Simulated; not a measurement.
`FC1C=N1` and `NC1(F)C=N1` differ in one atom or group.

PBE0-D4/def2-TZVP geometries, multiplicity 1. Each molecule was computed in one conformer, which needn't be the lowest.

| property | `FC1C=N1` |
| --- | --- |
| size of the dipole moment (B3LYP/def2-TZVPP) / D | 2.61 |
| LUMO energy (PBE/def2-TZVPP) / eV | -2.28 |
| LUMO energy (PBE0/def2-TZVPP) / eV | -1.10 |
| size of the dipole moment (PBE/def2-TZVPP) / D | 2.46 |
| HOMO energy (ωB97M-V/def2-TZVPP) / eV | -10.55 |
| LUMO energy (B3LYP/def2-TZVPP) / eV | -1.40 |

Question: What does the change do to each property? (An estimate is asked.)

Answer: The calculation gave: 
| property | `NC1(F)C=N1` | shift |
| --- | --- | --- |
| size of the dipole moment (B3LYP/def2-TZVPP) / D | 2.19 | -0.42 |
| LUMO energy (PBE/def2-TZVPP) / eV | -2.18 | 0.10 |
| LUMO energy (PBE0/def2-TZVPP) / eV | -1.01 | 0.09 |
| size of the dipole moment (PBE/def2-TZVPP) / D | 2.07 | -0.39 |
| HOMO energy (ωB97M-V/def2-TZVPP) / eV | -9.47 | 1.08 |
| LUMO energy (B3LYP/def2-TZVPP) / eV | -1.31 | 0.09 |

With PBE0 the HOMO rises by 1.05 eV and the LUMO rises by 0.09 eV, so the gap narrows by about 0.96 eV. PBE moves the HOMO by 0.97 eV and ωB97M-V by 1.08 eV. The zero-point energy changes by 44.1 kJ/mol with +6 modes. Dipoles are sizes alone; their direction can turn.

B3LYP here is the variant with VWN-RPA as its local correlation; programs differ in this.

Positive LUMOs are unbound, so they and the gaps depend on the basis.

Wall times of runs on species here (6 to 8 atoms): PBE0-D4/def2-TZVPP single point (2 runs), 1 to 1.4 s each; B97M-V/def2-TZVPP single point (2 runs), 2.7 to 4.7 s each; wB97M-V/def2-TZVPP single point (2 runs), 3.3 to 6 s each; PBE0-D4/def2-TZVP relaxation (2 runs), 13 s each; PBE0-D4/def2-TZVP vibrational analysis (2 runs), 39 to 44 s each. They ran on 2 threads of AMD EPYC 9R45 or Arm Neoverse V1. The hosts were shared, so the times are rough. The program was a development build.
